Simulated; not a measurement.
**U-wB97X/aug-cc-pVDZ run of C2H3Si (SMILES C#C[SiH2])**

Aim: the energy change on altering one bond length of C2H3Si at U-wB97X/aug-cc-pVDZ, from 2 runs. 

The calculation is run with an electronic-structure code.

39 further runs of the same task are left out: 39 set aside as unsound or not needed. Runs told in other sessions of the task aren't counted.

### Step 1. Starting point

C2H3Si has 6 atoms, charge 0, and is taken as a doublet. As SMILES, `C#C[SiH2]`. The coordinates come from a PBE0-D4/def2-TZVP relaxation.

Bond lengths: C1–C2 1.210 Å, C2–Si3 1.803 Å, C1–H4 1.066 Å, Si3–H5 1.484 Å, Si3–H6 1.484 Å. Angles: C1–C2–Si3 174.9°, C2–C1–H4 179.3°, C2–Si3–H5 111.4°, C2–Si3–H6 111.4°, H5–Si3–H6 112.5°.

### Step 2. A single-point energy at U-wB97X/aug-cc-pVDZ

in.yaml reads:

```yaml
crystal:
  periodic: [false, false, false]
  atoms:
    - {symbol: C, position_ang: [1.019700, -1.302300, 0.535000]}
    - {symbol: C, position_ang: [0.376000, -0.354500, 0.145700]}
    - {symbol: Si, position_ang: [-0.444500, 1.136900, -0.449500]}
    - {symbol: H, position_ang: [1.575400, -2.144400, 0.879400]}
    - {symbol: H, position_ang: [-1.137600, 0.894600, -1.738800]}
    - {symbol: H, position_ang: [-1.346900, 1.705600, 0.581800]}
basis:
  gaussian: {orbitals: aug-cc-pVDZ}
magnetization: {spin_polarized: true, initial_magnetization: 1}
hamiltonian: {xc: {name: wB97X}}
accuracy: high
output: {orbitals: {seedname: orbitals}}
```

On the command line:

```console
$ dft run in.yaml --threads 1 --pin off --max-ram 2610MiB --events-out events.jsonl --progress --plain --runs-dir runs
```

Standard output:

```text
Warning: RAYON_NUM_THREADS=1 ignored (pool sized by the plan → 1); use --threads N
Functional definition: wB97X
  name "wB97X"
  parameter omega = 0.3/bohr
  parameter cx = 0.157706
  parameter cx1 = 0.726479
  parameter cx2 = 1.04760
  parameter cx3 = -5.70635
  parameter cx4 = 13.2794
  parameter css1 = -4.33879
  parameter css2 = 18.2308
  parameter css3 = -31.7430
  parameter css4 = 17.2901
  parameter cos1 = 2.37031
  parameter cos2 = -11.3995
  parameter cos3 = 6.58405
  parameter cos4 = -3.78132
  exchange = spin_sum(e_x_unif_sr(omega)*poly(b97_u_x, 1 - cx, cx1, cx2, cx3, cx4)) + cx*exact_x_sr(omega)
      + exact_x_lr(omega)
  correlation = spin_sum(e_c_pw_same_spin*poly(b97_u_same, 1, css1, css2, css3, css4))
      + integral(e_c_pw_opposite_spin*poly(b97_u_opposite, 1, cos1, cos2, cos3, cos4))
1869 factors; integrals over basis functions are off by at most 3.6e-9 eV
489 factors; integrals over basis functions are off by at most 2.2e-9 eV
mean field evaluation 1: about -9992.2847 eV, gradient 2.5e1 eV
mean field evaluation 2: about -9993.9615 eV, gradient 2.0e1 eV
mean field evaluation 4: about -9996.2899 eV, gradient 8.6e-1 eV
mean field evaluation 8: about -9996.3438 eV, gradient 4.4e-2 eV
mean field evaluation 16: about -9996.3439 eV, gradient 6.8e-4 eV
mean field -9996.34391902 eV, -367.3588632588 hartree, gradient 5.2e-8 eV, S^2 0.758801; 0 other end points of the search recorded, 0 dependent functions left out
reference -9996.34391302 eV, -367.3588630381 hartree; 15, 14 occupied and 85, 86 virtual orbitals, 1869 factors
Total energy: -9996.34391302 eV, -367.3588630381 hartree
```

It took 16 s on 1 thread of AMD EPYC 9R45 (Zen 5), shared host; peak memory 0.78 GiB.

### Step 3. The distorted shape, same level

in.yaml reads:

```yaml
crystal:
  periodic: [false, false, false]
  atoms:
    - {symbol: C, position_ang: [1.290425, -1.472913, 0.225605]}
    - {symbol: C, position_ang: [0.646725, -0.525113, -0.163695]}
    - {symbol: Si, position_ang: [-0.173775, 0.966287, -0.758895]}
    - {symbol: H, position_ang: [1.846125, -2.315013, 0.570005]}
    - {symbol: H, position_ang: [-0.866875, 0.723987, -2.048195]}
    - {symbol: H, position_ang: [-1.346900, 1.705600, 0.581800]}
basis:
  gaussian:
    orbitals: aug-cc-pVDZ
magnetization:
  spin_polarized: true
  initial_magnetization: 1
hamiltonian:
  xc: {name: wB97X}
accuracy: high
output: {orbitals: {seedname: orbitals}}
```

On the command line:

```console
$ dft run in.yaml --threads 1 --pin off --max-ram 2610MiB --events-out events.jsonl --progress --plain --runs-dir runs
```

Standard output:

```text
Warning: RAYON_NUM_THREADS=1 ignored (pool sized by the plan → 1); use --threads N
[... 17 set-up lines as earlier in the session ...]
      + exact_x_lr(omega)
[... 1 set-up line as earlier in the session ...]
      + integral(e_c_pw_opposite_spin*poly(b97_u_opposite, 1, cos1, cos2, cos3, cos4))
1871 factors; integrals over basis functions are off by at most 3.4e-9 eV
499 factors; integrals over basis functions are off by at most 2.3e-9 eV
mean field evaluation 1: about -9991.1167 eV, gradient 2.6e1 eV
mean field evaluation 2: about -9992.7570 eV, gradient 2.0e1 eV
mean field evaluation 4: about -9995.3129 eV, gradient 1.3e0 eV
mean field evaluation 8: about -9995.3725 eV, gradient 4.6e-2 eV
mean field evaluation 16: about -9995.3726 eV, gradient 9.3e-4 eV
mean field evaluation 32: about -9995.3726 eV, gradient 2.1e-7 eV
mean field -9995.37260734 eV, -367.3231682130 hartree, gradient 5.9e-8 eV, S^2 0.757863; 0 other end points of the search recorded, 0 dependent functions left out
reference -9995.37260164 eV, -367.3231680034 hartree; 15, 14 occupied and 85, 86 virtual orbitals, 1871 factors
Total energy: -9995.37260164 eV, -367.3231680034 hartree
```

It took 17 s on 1 thread of AMD EPYC 9R45 (Zen 5), shared host; peak memory 0.78 GiB.

### Step 4. Outcome

Level: U-wB97X/aug-cc-pVDZ.

| quantity | value |
| --- | --- |
| first shape: total energy | -367.35886 Eh |
| first shape: HOMO energy (highest over α and β) | -8.30 eV |
| first shape: LUMO energy (lowest over α and β) | -1.32 eV |
| first shape: ⟨S²⟩ | 0.759 |
| distorted shape: total energy | -367.32317 Eh |
| distorted shape: HOMO energy (highest over α and β) | -8.43 eV |
| distorted shape: LUMO energy (lowest over α and β) | -1.47 eV |
| distorted shape: ⟨S²⟩ | 0.758 |
| energy change with the Si3–H6 bond stretched from 1.484 to 1.929 Å | 0.971 eV |

**Reading.** With the Si3–H6 bond stretched from 1.484 to 1.929 Å the energy rises by 0.97 eV (93.7 kJ/mol). The first shape isn't relaxed at this level, so the change isn't measured from a minimum.
